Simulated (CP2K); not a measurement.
# doublet AlCl+, step by step, part 2 of 2

CP2K 2026.2. The steps go on from the part before.

## (4) Energy and forces at UHSE06/TZVP-GTH (core potential, admm exchange PBEX, admm type ADMM2) (run 5)

The input, molecule.xyz:

```xyz
2

Al     0.000000     0.000000     0.000000
Cl     0.000000     0.000000     2.130113
```

The input, job.inp:

```
&GLOBAL
   PROJECT job
   RUN_TYPE ENERGY_FORCE
   PRINT_LEVEL MEDIUM
&END GLOBAL

&FORCE_EVAL
   METHOD QUICKSTEP
   &DFT
      BASIS_SET_FILE_NAME GTH_BASIS_SETS
      BASIS_SET_FILE_NAME BASIS_ADMM_UZH
      POTENTIAL_FILE_NAME POTENTIAL_UZH
      CHARGE 1
      MULTIPLICITY 2
      SPIN_POLARIZED T
      &QS
         METHOD GPW
         EPS_DEFAULT 1.0E-10
      &END QS
      &MGRID
         CUTOFF 400
         REL_CUTOFF 50
         NGRIDS 4
      &END MGRID
      &POISSON
         PERIODIC NONE
         POISSON_SOLVER MULTIPOLE
      &END POISSON
      &SCF
         SCF_GUESS ATOMIC
         EPS_SCF 1.0E-06
         MAX_SCF 30
         &OT ON
            MINIMIZER DIIS
            PRECONDITIONER FULL_SINGLE_INVERSE
         &END OT
         &OUTER_SCF
            EPS_SCF 1.0E-06
            MAX_SCF 10
         &END OUTER_SCF
      &END SCF
      &XC
         &XC_FUNCTIONAL
            &HYB_GGA_XC_HSE06
            &END HYB_GGA_XC_HSE06
         &END XC_FUNCTIONAL
         &HF
            FRACTION 0.25
            &SCREENING
               EPS_SCHWARZ 1.0E-09
               SCREEN_ON_INITIAL_P F
            &END SCREENING
            &INTERACTION_POTENTIAL
               POTENTIAL_TYPE SHORTRANGE
               OMEGA 0.11
            &END INTERACTION_POTENTIAL
            &MEMORY
               MAX_MEMORY 1750
            &END MEMORY
         &END HF
      &END XC
      &AUXILIARY_DENSITY_MATRIX_METHOD
         ADMM_TYPE ADMM2
         EXCH_CORRECTION_FUNC PBEX
      &END AUXILIARY_DENSITY_MATRIX_METHOD
      &PRINT
         &MOMENTS
            PERIODIC F
            REFERENCE COM
            MAX_MOMENT 1
         &END MOMENTS
         &MO_CUBES
            NLUMO 3
            NHOMO -1
            WRITE_CUBE F
         &END MO_CUBES
         &HIRSHFELD OFF
         &END HIRSHFELD
      &END PRINT
   &END DFT
   &SUBSYS
      &CELL
         ABC [angstrom] 8.2 8.2 10.3
         PERIODIC NONE
      &END CELL
      &TOPOLOGY
         COORD_FILE_NAME molecule.xyz
         COORD_FILE_FORMAT XYZ
         &CENTER_COORDINATES
         &END CENTER_COORDINATES
      &END TOPOLOGY
      &KIND Al
         BASIS_SET ORB TZVP-GTH-q3
         BASIS_SET AUX_FIT admm-tzp-q3
         POTENTIAL GTH-PBE0-q3
      &END KIND
      &KIND Cl
         BASIS_SET ORB TZVP-GTH-q7
         BASIS_SET AUX_FIT admm-tzp-q7
         POTENTIAL GTH-PBE0-q7
      &END KIND
   &END SUBSYS
   &PRINT
      &FORCES ON
      &END FORCES
   &END PRINT
&END FORCE_EVAL
```

On the command line:

```
OMP_NUM_THREADS=2 cp2k.psmp -i job.inp -o job.out
```

Standard output:

```text
CP2K| version string:                                       CP2K version 2026.2
[...]
 GLOBAL| Method name                                                        CP2K
[...]
 GLOBAL| Run type                                                   ENERGY_FORCE
[...]
 DFT| Spin unrestricted (spin-polarized) Kohn-Sham calculation               UKS
 DFT| Multiplicity                                                             2
[...]
 DFT| Charge                                                                   1
[...]
 FUNCTIONAL| HYB_GGA_XC_HSE06:
[...]
 QS| Method:                                                                 GPW
[...]
 QS| Density cutoff [a.u.]:                                                200.0
[...]
 QS| Relative density cutoff [a.u.]:                                        25.0
[...]
                             - Atoms:                                          2
[...]
                             - Spherical basis functions:                     34
[...]
 Number of electrons:                                                          5
[...]
     1 OT DIIS     0.80E-01    6.3     0.12081507       -16.3238119786 -1.63E+01
[...]
    30 OT DIIS     0.80E-01    5.9     0.00000076       -16.7273125408 -2.88E-10
  *** SCF run converged in    30 steps ***
[...]
  Overlap energy of the core charge distribution:               0.00000000041970
  Self energy of the core charge distribution:                -38.97118951475224
  Core Hamiltonian energy:                                      8.49438860609657
  Hartree energy:                                              17.10788392160714
  Exchange-correlation energy:                                 -2.72694081785517
  Hartree-Fock Exchange energy:                                -0.63145473627372
  Total energy:                                               -16.72731254075771
[...]
  Dipole moment [Debye]
    X=  0.6218777E-05 Y=  0.9173841E-05 Z= -0.6186694E+01  Total=      6.1866939
[...]
 HOMO - LUMO gap [eV] :    3.430227
[...]
 ENERGY| Total FORCE_EVAL ( QS ) energy [hartree]            -16.727312540780112
 FORCES| Atomic forces [hartree/bohr]
 FORCES|   Atom     x               y               z               |f|
 FORCES|      1  2.56987810E-07  2.69267163E-07  2.68589332E-02   2.68589332E-02
 FORCES|      2 -2.56885940E-07 -2.69324140E-07 -2.69223444E-02   2.69223444E-02
 FORCES| Sum     1.01869743E-10 -5.69778363E-11 -6.34112315E-05
 FORCES| Total atomic force                                       6.34112315E-05
[...]
```

Wall time 3 min (2 threads of Intel Xeon Platinum 8259CL at 2.50GHz (Skylake/Cascade Lake), shared host); peak memory 1.1 GiB.

Runs 6 to 10 aren't shown in full; the table further down has their settings and results.

## (5) Energy and forces at UHSE06/QZV3P-GTH (core potential, admm exchange PBEX, admm type ADMM2) (run 11)

molecule.xyz is that of step 4.

The input, job.inp:

```
&GLOBAL
 PROJECT_NAME job
 RUN_TYPE ENERGY_FORCE
 PRINT_LEVEL MEDIUM
&END GLOBAL

&FORCE_EVAL
 METHOD Quickstep
 &DFT
  BASIS_SET_FILE_NAME GTH_BASIS_SETS
  BASIS_SET_FILE_NAME BASIS_ADMM_UZH
  POTENTIAL_FILE_NAME POTENTIAL_UZH
  CHARGE 1
  MULTIPLICITY 2
  UNRESTRICTED_KOHN_SHAM T
  &QS
   METHOD GPW
   EPS_DEFAULT 1.0E-10
  &END QS
  &MGRID
   CUTOFF 400
   REL_CUTOFF 50
   NGRIDS 4
  &END MGRID
  &POISSON
   PERIODIC NONE
   POISSON_SOLVER MULTIPOLE
  &END POISSON
  &SCF
   SCF_GUESS ATOMIC
   EPS_SCF 1.0E-06
   MAX_SCF 30
   &OT ON
    MINIMIZER DIIS
    PRECONDITIONER FULL_SINGLE_INVERSE
   &END OT
   &OUTER_SCF
    EPS_SCF 1.0E-06
    MAX_SCF 10
   &END OUTER_SCF
  &END SCF
  &XC
   &XC_FUNCTIONAL
    &HYB_GGA_XC_HSE06
    &END HYB_GGA_XC_HSE06
   &END XC_FUNCTIONAL
   &HF
    FRACTION 0.25
    &SCREENING
     EPS_SCHWARZ 1.0E-09
     SCREEN_ON_INITIAL_P F
    &END SCREENING
    &INTERACTION_POTENTIAL
     POTENTIAL_TYPE SHORTRANGE
     OMEGA 0.11
    &END INTERACTION_POTENTIAL
    &MEMORY
     MAX_MEMORY 1750
    &END MEMORY
   &END HF
  &END XC
  &AUXILIARY_DENSITY_MATRIX_METHOD
   ADMM_TYPE ADMM2
   EXCH_CORRECTION_FUNC PBEX
  &END AUXILIARY_DENSITY_MATRIX_METHOD
  &PRINT
   &MOMENTS
    PERIODIC F
    REFERENCE COM
    MAX_MOMENT 1
   &END MOMENTS
   &MO_CUBES
    NLUMO 3
    NHOMO -1
    WRITE_CUBE F
   &END MO_CUBES
   &HIRSHFELD OFF
   &END HIRSHFELD
  &END PRINT
 &END DFT
 &SUBSYS
  &CELL
   ABC [angstrom] 8.2 8.2 10.3
   PERIODIC NONE
  &END CELL
  &TOPOLOGY
   COORD_FILE_NAME molecule.xyz
   COORD_FILE_FORMAT XYZ
   &CENTER_COORDINATES
   &END CENTER_COORDINATES
  &END TOPOLOGY
  &KIND Al
   BASIS_SET ORB QZV3P-GTH-q3
   BASIS_SET AUX_FIT admm-tzp-q3
   POTENTIAL GTH-PBE0-q3
  &END KIND
  &KIND Cl
   BASIS_SET ORB QZV3P-GTH-q7
   BASIS_SET AUX_FIT admm-tzp-q7
   POTENTIAL GTH-PBE0-q7
  &END KIND
 &END SUBSYS
 &PRINT
  &FORCES ON
  &END FORCES
 &END PRINT
&END FORCE_EVAL
```

On the command line:

```
OMP_NUM_THREADS=2 cp2k.psmp -i job.inp -o job.out
```

Standard output:

```text
CP2K| version string:                                       CP2K version 2026.2
[...]
 GLOBAL| Method name                                                        CP2K
[...]
 GLOBAL| Run type                                                   ENERGY_FORCE
[...]
 DFT| Spin unrestricted (spin-polarized) Kohn-Sham calculation               UKS
 DFT| Multiplicity                                                             2
[...]
 DFT| Charge                                                                   1
[...]
 FUNCTIONAL| HYB_GGA_XC_HSE06:
[...]
 QS| Method:                                                                 GPW
[...]
 QS| Density cutoff [a.u.]:                                                200.0
[...]
 QS| Relative density cutoff [a.u.]:                                        25.0
[...]
                             - Atoms:                                          2
[...]
                             - Spherical basis functions:                     62
[...]
 Number of electrons:                                                          5
[...]
     1 OT DIIS     0.80E-01    6.6     0.05790812       -16.3685566377 -1.64E+01
[...]
     4 OT DIIS     0.80E-01    5.9     0.00000072       -16.7358126848 -4.00E-10
  *** SCF run converged in     4 steps ***
[...]
  Overlap energy of the core charge distribution:               0.00000000041970
  Self energy of the core charge distribution:                -38.97118951475224
  Core Hamiltonian energy:                                      8.53761970712505
  Hartree energy:                                              17.06512897205715
  Exchange-correlation energy:                                 -2.73400043747207
  Hartree-Fock Exchange energy:                                -0.63337141218290
  Total energy:                                               -16.73581268480531
[...]
  Dipole moment [Debye]
    X= -0.9429194E-05 Y= -0.1044995E-04 Z= -0.6232862E+01  Total=      6.2328624
[...]
 HOMO - LUMO gap [eV] :    3.448494
[...]
 ENERGY| Total FORCE_EVAL ( QS ) energy [hartree]            -16.735812682616089
 FORCES| Atomic forces [hartree/bohr]
 FORCES|   Atom     x               y               z               |f|
 FORCES|      1  1.09250989E-07  6.35382762E-08  3.35836926E-02   3.35836926E-02
 FORCES|      2 -1.05142284E-07 -6.73539198E-08 -3.36362043E-02   3.36362043E-02
 FORCES| Sum     4.10870492E-09 -3.81564355E-09 -5.25117246E-05
 FORCES| Total atomic force                                       5.25117249E-05
[...]
```

It took 3.5 min on 2 threads of Intel Xeon Platinum 8259CL at 2.50GHz (Skylake/Cascade Lake), shared host; peak memory 1.1 GiB.

## (6) The series

| run | level | iteration cap | solver | partner | energy (Eh) | HOMO energy (eV) | LUMO energy (eV) | ⟨S²⟩ | wall time |
| --- | --- | --- | --- | --- | --- | --- | --- | --- | --- |
| 1 | UHSE06/SZV-GTH (core potential, admm exchange PBEX, admm type ADMM2) | 30 | OT | cation | -16.644103 | -15.10 | -12.65 | 0.754 | 4.2 min |
| 2 | HSE06/DZVP-GTH (core potential, admm exchange PBEX, admm type ADMM2) | 80 | DIAG | base | -17.059294 | -6.57 | -2.00 | – | 50 s |
| 3 | UHSE06/DZVP-GTH (core potential, admm exchange PBEX, admm type ADMM2) | 30 | OT | cation | -16.720204 | -14.65 | -11.63 | 0.754 | 4.4 min |
| 4 | HSE06/TZVP-GTH (core potential, admm exchange PBEX, admm type ADMM2) | 80 | DIAG | base | -17.066008 | -6.57 | -2.00 | – | 47 s |
| 5 | UHSE06/TZVP-GTH (core potential, admm exchange PBEX, admm type ADMM2) | 30 | OT | cation | -16.727313 | -14.65 | -11.59 | 0.755 | 3 min |
| 6 | HSE06/TZV2P-GTH (core potential, admm exchange PBEX, admm type ADMM2) | 80 | DIAG | base | -17.070371 | -6.56 | -1.98 | – | 46 s |
| 7 | UHSE06/TZV2P-GTH (core potential, admm exchange PBEX, admm type ADMM2) | 30 | OT | cation | -16.732150 | -14.63 | -11.58 | 0.755 | 3.7 min |
| 8 | HSE06/QZV2P-GTH (core potential, admm exchange PBEX, admm type ADMM2) | 80 | DIAG | base | -17.071086 | -6.55 | -1.98 | – | 51 s |
| 9 | UHSE06/QZV2P-GTH (core potential, admm exchange PBEX, admm type ADMM2) | 30 | OT | cation | -16.734881 | -14.58 | -11.46 | 0.755 | 2.6 min |
| 10 | HSE06/QZV3P-GTH (core potential, admm exchange PBEX, admm type ADMM2) | 80 | DIAG | base | -17.071984 | -6.55 | -1.97 | – | 50 s |
| 11 | UHSE06/QZV3P-GTH (core potential, admm exchange PBEX, admm type ADMM2) | 30 | OT | cation | -16.735813 | -14.58 | -11.47 | 0.755 | 3.5 min |

Convergence of the total energy of singlet AlCl with the basis set, against the last point:

| basis set | from the last (mEh) | wall time |
| --- | --- | --- |
| DZVP-GTH | +12.690 | 50 s |
| TZVP-GTH | +5.975 | 47 s |
| TZV2P-GTH | +1.612 | 46 s |
| QZV2P-GTH | +0.898 | 51 s |
| QZV3P-GTH | +0.000 | 50 s |

Convergence of the dipole moment of singlet AlCl with the basis set, against the last point:

| basis set | from the last (D) | wall time |
| --- | --- | --- |
| DZVP-GTH | -0.1013 | 50 s |
| TZVP-GTH | +0.0308 | 47 s |
| TZV2P-GTH | -0.0166 | 46 s |
| QZV2P-GTH | +0.0263 | 51 s |
| QZV3P-GTH | +0.0000 | 50 s |

## (7) Summary of results

This closing draws on all 2 parts.

| quantity | value |
| --- | --- |
| run 11, UHSE06/QZV3P-GTH: total energy | -16.73581 Eh |
| run 11, UHSE06/QZV3P-GTH: HOMO energy (highest over α and β) | -14.58 eV |
| run 11, UHSE06/QZV3P-GTH: LUMO energy (lowest over α and β) | -11.47 eV |
| run 11, UHSE06/QZV3P-GTH: ⟨S²⟩ | 0.755 |
| run 11, UHSE06/QZV3P-GTH: largest force on an atom | 1.730 eV/Å |
| vertical ionisation energy (to the doublet cation), HSE06/DZVP-GTH | 9.227 eV |
| vertical ionisation energy (to the doublet cation), HSE06/TZVP-GTH | 9.216 eV |
| vertical ionisation energy (to the doublet cation), HSE06/TZV2P-GTH | 9.203 eV |
| vertical ionisation energy (to the doublet cation), HSE06/QZV2P-GTH | 9.149 eV |
| vertical ionisation energy (to the doublet cation), HSE06/QZV3P-GTH | 9.148 eV |

What this shows: For the total energy of singlet AlCl to stay within 10 mEh of the last point, TZVP-GTH is the first point of the series from which all later ones do (47 s against 50 s). For the total energy of singlet AlCl to stay within 2 mEh of the last point, TZV2P-GTH is the first point of the series from which all later ones do (46 s against 50 s). For the dipole moment of singlet AlCl to stay within 0.05 D of the last point, TZVP-GTH is the first point of the series from which all later ones do (47 s against 50 s). In run 1 the basis is minimal, so the values are rough. All runs together took 26 min, the longest 4.4 min.
